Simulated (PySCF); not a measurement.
H$_{2}$O, triplet, at the geometry of the source list (a higher spin typed on purpose: for a closed-shell molecule this is an excited state). Base run: B3LYP/6-31G* run with PySCF.

Here is a job for PySCF.
```python
from pyscf import gto, scf, dft

mol = gto.Mole()
mol.atom = '''
    O     0.00700000    0.37900000   -0.00000000
    H    -0.77590000   -0.17530000   -0.00000000
    H     0.76890000   -0.20370000    0.00000000
'''
mol.basis = '6-31g*'
mol.spin = 2
mol.verbose = 4
mol.build()

mf = dft.UKS(mol)
mf.xc = 'b3lyp'
mf.kernel()
```

Each row names what was changed in the base input (with any setting that the change needs).

```
change                                                                            ΔE vs base (µEh)  SCF cycles  <S^2>        outcome
--------------------------------------------------------------------------------  ----------------  ----------  -----  -------------
base                                                                                           0.0           8  2.002      converged
diis_space = 12                                                                                0.0           8  2.002      converged
diis = off; damp = 0.3 (with mf.diis_start_cycle = 200; with mf.max_cycle = 150)               0.0          12  2.002      converged
level_shift = 0.1 (with mf.max_cycle = 100)                                                    0.0           8  2.002      converged
conv_tol = 1e-7                                                                                0.0           7  2.002      converged
init_guess = 1e                                                                                0.0          10  2.002      converged
init_guess = vsap                                                                              0.0           7  2.002      converged
DIIS = ADIIS                                                                                   0.0          11  2.002      converged
level_shift = 1.0 (with mf.max_cycle = 100)                                                    0.0          18  2.002      converged
conv_tol_grad = 1e-3                                                                           0.0           8  2.002      converged
conv_tol = 1e-11                                                                               0.0           9  2.002      converged
diis_space = 2                                                                                 0.0          10  2.002      converged
diis = off (with mf.max_cycle = 100)                                                             -         100      -  not converged
```

Open shells are given as the SCF converged; they aren't shown to be the lowest states, and a large step between rows can be another state.
